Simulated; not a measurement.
Input (B3LYP-D3(BJ)/def2-TZVP):

Input:
```yaml
crystal:
  periodic: [false, false, false]
  atoms:
    - {symbol: C, position_ang: [0.04738605, -0.73399474, -0.76077700]}
    - {symbol: S, position_ang: [-0.05175946, -0.05642156, 0.82248580]}
    - {symbol: C, position_ang: [-0.02223317, 0.71256593, -0.86933753]}
    - {symbol: H, position_ang: [0.77601324, -1.44171845, -1.12765131]}
    - {symbol: H, position_ang: [0.86305124, 1.29896650, -1.09971049]}
    - {symbol: H, position_ang: [-0.96183053, 1.17406972, -1.15172393]}
basis:
  gaussian:
    orbitals: def2-TZVP
hamiltonian:
  xc: b3lyp
  dispersion: d3bj
magnetization: {spin_polarized: true, initial_magnetization: 1}
phonons: {temperatures: {t_min: 298.15, t_max: 298.15, t_step: 100}}
```

Output:

```
Functional definition: B3LYP
integrals: 0.03 GiB planned
763 factors; their error is unknown
mean field: 0.44 GiB planned
mean field evaluation 1: about -12946.6773 eV, gradient 4.7e1 eV
mean field evaluation 2: about -12920.0333 eV, gradient 8.1e1 eV
mean field evaluation 4: about -12957.2583 eV, gradient 5.1e0 eV
mean field evaluation 8: about -12957.3987 eV, gradient 5.1e-2 eV
mean field evaluation 16: about -12957.4062 eV, gradient 1.3e-4 eV
mean field -12957.40624871 eV, -476.1758967948 hartree, gradient 4.7e-5 eV, S^2 0.755778; 0 other end points of the search recorded, 0 dependent functions left out
the calculation of the forces begins
reference -12957.40645818 eV, -476.1759044927 hartree; 16, 15 occupied and 101, 102 virtual orbitals, 763 factors
these checks for a lower state are left out or cut short: stability, starts, cluster_reference, orbital_swaps, neighbouring_geometries, increment
integrals: 0.03 GiB planned
763 factors; their error is unknown
mean field: 0.44 GiB planned
mean field -12957.40617591 eV, -476.1758941193 hartree, gradient 1.6e-6 eV, S^2 0.755775; 0 other end points of the search recorded, 0 dependent functions left out
the calculation of the forces begins
reference -12957.40638532 eV, -476.1759018150 hartree; 16, 15 occupied and 101, 102 virtual orbitals, 763 factors
these checks for a lower state are left out or cut short: stability, starts, cluster_reference, orbital_swaps, neighbouring_geometries, increment
integrals: 0.03 GiB planned
763 factors; their error is unknown
mean field: 0.44 GiB planned
mean field evaluation 32: about -12957.4062 eV, gradient 2.9e-6 eV
mean field -12957.40617963 eV, -476.1758942562 hartree, gradient 2.9e-6 eV, S^2 0.755781; 0 other end points of the search recorded, 0 dependent functions left out
the calculation of the forces begins
reference -12957.40638916 eV, -476.1759019562 hartree; 16, 15 occupied and 101, 102 virtual orbitals, 763 factors
these checks for a lower state are left out or cut short: stability, starts, cluster_reference, orbital_swaps, neighbouring_geometries, increment
integrals: 0.03 GiB planned
763 factors; their error is unknown
mean field: 0.44 GiB planned
mean field -12957.40608359 eV, -476.1758907266 hartree, gradient 2.9e-6 eV, S^2 0.755776; 0 other end points of the search recorded, 0 dependent functions left out
the calculation of the forces begins
reference -12957.40629309 eV, -476.1758984258 hartree; 16, 15 occupied and 101, 102 virtual orbitals, 763 factors
these checks for a lower state are left out or cut short: stability, starts, cluster_reference, orbital_swaps, neighbouring_geometries, increment
integrals: 0.03 GiB planned
763 factors; their error is unknown
mean field: 0.44 GiB planned
mean field -12957.40609789 eV, -476.1758912520 hartree, gradient 1.6e-6 eV, S^2 0.755781; 0 other end points of the search recorded, 0 dependent functions left out
the calculation of the forces begins
reference -12957.40630732 eV, -476.1758989485 hartree; 16, 15 occupied and 101, 102 virtual orbitals, 763 factors
these checks for a lower state are left out or cut short: stability, starts, cluster_reference, orbital_swaps, neighbouring_geometries, increment
integrals: 0.03 GiB planned
763 factors; their error is unknown
mean field: 0.44 GiB planned
mean field -12957.40616866 eV, -476.1758938529 hartree, gradient 2.9e-6 eV, S^2 0.755778; 0 other end points of the search recorded, 0 dependent functions left out
the calculation of the forces begins
reference -12957.40637815 eV, -476.1759015514 hartree; 16, 15 occupied and 101, 102 virtual orbitals, 763 factors
these checks for a lower state are left out or cut short: stability, starts, cluster_reference, orbital_swaps, neighbouring_geometries, increment
integrals: 0.03 GiB planned
[...]
mean field -12957.40621419 eV, -476.1758955260 hartree, gradient 3.0e-6 eV, S^2 0.755777; 0 other end points of the search recorded, 0 dependent functions left out
the calculation of the forces begins
reference -12957.40642369 eV, -476.1759032250 hartree; 16, 15 occupied and 101, 102 virtual orbitals, 763 factors
these checks for a lower state are left out or cut short: stability, starts, cluster_reference, orbital_swaps, neighbouring_geometries, increment
integrals: 0.03 GiB planned
763 factors; their error is unknown
mean field: 0.44 GiB planned
mean field -12957.40621877 eV, -476.1758956944 hartree, gradient 2.9e-6 eV, S^2 0.755778; 0 other end points of the search recorded, 0 dependent functions left out
the calculation of the forces begins
reference -12957.40642820 eV, -476.1759033910 hartree; 16, 15 occupied and 101, 102 virtual orbitals, 763 factors
these checks for a lower state are left out or cut short: stability, starts, cluster_reference, orbital_swaps, neighbouring_geometries, increment
integrals: 0.03 GiB planned
763 factors; their error is unknown
mean field: 0.44 GiB planned
mean field -12957.40623641 eV, -476.1758963426 hartree, gradient 3.0e-6 eV, S^2 0.755779; 0 other end points of the search recorded, 0 dependent functions left out
the calculation of the forces begins
reference -12957.40644591 eV, -476.1759040417 hartree; 16, 15 occupied and 101, 102 virtual orbitals, 763 factors
these checks for a lower state are left out or cut short: stability, starts, cluster_reference, orbital_swaps, neighbouring_geometries, increment
integrals: 0.03 GiB planned
763 factors; their error is unknown
mean field: 0.44 GiB planned
mean field evaluation 192: about -12957.4062 eV, gradient 2.9e-6 eV
mean field -12957.40617880 eV, -476.1758942254 hartree, gradient 3.0e-6 eV, S^2 0.755779; 0 other end points of the search recorded, 0 dependent functions left out
the calculation of the forces begins
reference -12957.40638832 eV, -476.1759019251 hartree; 16, 15 occupied and 101, 102 virtual orbitals, 763 factors
these checks for a lower state are left out or cut short: stability, starts, cluster_reference, orbital_swaps, neighbouring_geometries, increment
integrals: 0.03 GiB planned
763 factors; their error is unknown
mean field: 0.44 GiB planned
mean field -12957.40616690 eV, -476.1758937881 hartree, gradient 3.0e-6 eV, S^2 0.755777; 0 other end points of the search recorded, 0 dependent functions left out
the calculation of the forces begins
reference -12957.40637631 eV, -476.1759014841 hartree; 16, 15 occupied and 101, 102 virtual orbitals, 763 factors
these checks for a lower state are left out or cut short: stability, starts, cluster_reference, orbital_swaps, neighbouring_geometries, increment
integrals: 0.03 GiB planned
763 factors; their error is unknown
mean field: 0.44 GiB planned
mean field -12957.40622447 eV, -476.1758959038 hartree, gradient 2.9e-6 eV, S^2 0.755781; 0 other end points of the search recorded, 0 dependent functions left out
the calculation of the forces begins
reference -12957.40643399 eV, -476.1759036037 hartree; 16, 15 occupied and 101, 102 virtual orbitals, 763 factors
these checks for a lower state are left out or cut short: stability, starts, cluster_reference, orbital_swaps, neighbouring_geometries, increment
integrals: 0.03 GiB planned
763 factors; their error is unknown
mean field: 0.44 GiB planned
mean field -12957.40619322 eV, -476.1758947555 hartree, gradient 3.0e-6 eV, S^2 0.755775; 0 other end points of the search recorded, 0 dependent functions left out
the calculation of the forces begins
reference -12957.40640263 eV, -476.1759024513 hartree; 16, 15 occupied and 101, 102 virtual orbitals, 763 factors
these checks for a lower state are left out or cut short: stability, starts, cluster_reference, orbital_swaps, neighbouring_geometries, increment
integrals: 0.03 GiB planned
763 factors; their error is unknown
mean field: 0.44 GiB planned
mean field -12957.40622694 eV, -476.1758959947 hartree, gradient 3.0e-6 eV, S^2 0.755773; 0 other end points of the search recorded, 0 dependent functions left out
the calculation of the forces begins
reference -12957.40643639 eV, -476.1759036917 hartree; 16, 15 occupied and 101, 102 virtual orbitals, 763 factors
these checks for a lower state are left out or cut short: stability, starts, cluster_reference, orbital_swaps, neighbouring_geometries, increment
integrals: 0.03 GiB planned
763 factors; their error is unknown
mean field: 0.44 GiB planned
mean field evaluation 224: about -12957.4061 eV, gradient 2.5e-1 eV
mean field -12957.40624142 eV, -476.1758965266 hartree, gradient 2.9e-6 eV, S^2 0.755783; 0 other end points of the search recorded, 0 dependent functions left out
the calculation of the forces begins
reference -12957.40645091 eV, -476.1759042253 hartree; 16, 15 occupied and 101, 102 virtual orbitals, 763 factors
these checks for a lower state are left out or cut short: stability, starts, cluster_reference, orbital_swaps, neighbouring_geometries, increment
integrals: 0.03 GiB planned
763 factors; their error is unknown
mean field: 0.44 GiB planned
mean field -12957.40615509 eV, -476.1758933540 hartree, gradient 2.9e-6 eV, S^2 0.755777; 0 other end points of the search recorded, 0 dependent functions left out
the calculation of the forces begins
reference -12957.40636450 eV, -476.1759010500 hartree; 16, 15 occupied and 101, 102 virtual orbitals, 763 factors
these checks for a lower state are left out or cut short: stability, starts, cluster_reference, orbital_swaps, neighbouring_geometries, increment
integrals: 0.03 GiB planned
763 factors; their error is unknown
mean field: 0.44 GiB planned
mean field -12957.40617266 eV, -476.1758939998 hartree, gradient 3.0e-6 eV, S^2 0.755779; 0 other end points of the search recorded, 0 dependent functions left out
the calculation of the forces begins
reference -12957.40638218 eV, -476.1759016995 hartree; 16, 15 occupied and 101, 102 virtual orbitals, 763 factors
these checks for a lower state are left out or cut short: stability, starts, cluster_reference, orbital_swaps, neighbouring_geometries, increment
integrals: 0.03 GiB planned
763 factors; their error is unknown
mean field: 0.44 GiB planned
mean field -12957.40622929 eV, -476.1758960812 hartree, gradient 2.9e-6 eV, S^2 0.755779; 0 other end points of the search recorded, 0 dependent functions left out
the calculation of the forces begins
reference -12957.40643881 eV, -476.1759037806 hartree; 16, 15 occupied and 101, 102 virtual orbitals, 763 factors
these checks for a lower state are left out or cut short: stability, starts, cluster_reference, orbital_swaps, neighbouring_geometries, increment
integrals: 0.03 GiB planned
763 factors; their error is unknown
mean field: 0.44 GiB planned
mean field evaluation 256: about -12957.4062 eV, gradient 3.0e-6 eV
mean field -12957.40620611 eV, -476.1758952293 hartree, gradient 3.0e-6 eV, S^2 0.755778; 0 other end points of the search recorded, 0 dependent functions left out
the calculation of the forces begins
reference -12957.40641554 eV, -476.1759029256 hartree; 16, 15 occupied and 101, 102 virtual orbitals, 763 factors
these checks for a lower state are left out or cut short: stability, starts, cluster_reference, orbital_swaps, neighbouring_geometries, increment
integrals: 0.03 GiB planned
763 factors; their error is unknown
mean field: 0.44 GiB planned
mean field -12957.40622151 eV, -476.1758957952 hartree, gradient 2.9e-6 eV, S^2 0.755784; 0 other end points of the search recorded, 0 dependent functions left out
the calculation of the forces begins
reference -12957.40643095 eV, -476.1759034920 hartree; 16, 15 occupied and 101, 102 virtual orbitals, 763 factors
these checks for a lower state are left out or cut short: stability, starts, cluster_reference, orbital_swaps, neighbouring_geometries, increment
integrals: 0.03 GiB planned
763 factors; their error is unknown
mean field: 0.44 GiB planned
mean field -12957.40624271 eV, -476.1758965743 hartree, gradient 3.0e-6 eV, S^2 0.755773; 0 other end points of the search recorded, 0 dependent functions left out
the calculation of the forces begins
reference -12957.40645221 eV, -476.1759042731 hartree; 16, 15 occupied and 101, 102 virtual orbitals, 763 factors
Total energy: -12957.59456582 eV, -476.1828173208 hartree
Atom 0 at     0.047386    -0.733995    -0.760777 Å, force    -0.001248     0.000773    -0.000385 eV/Å
Atom 1 at    -0.051759    -0.056422     0.822486 Å, force     0.000823     0.000039     0.000584 eV/Å
Atom 2 at    -0.022233     0.712566    -0.869338 Å, force     0.000342    -0.001291    -0.000387 eV/Å
Atom 3 at     0.776013    -1.441718    -1.127651 Å, force     0.000099     0.000187     0.000090 eV/Å
Atom 4 at     0.863051     1.298966    -1.099710 Å, force     0.000049     0.000566     0.000714 eV/Å
Atom 5 at    -0.961831     1.174070    -1.151724 Å, force    -0.000065    -0.000274    -0.000616 eV/Å
Dipole moment:     0.128200     0.127766    -0.221160 e Å
Vibrations: 571.55 667.21 779.85 902.86 945.75 1045.41 1092.71 1190.35 1487.58 3088.76 3170.10 3203.58 cm⁻¹, zero-point energy 1.124890 eV
```

It need not be the lowest isomer of its formula.
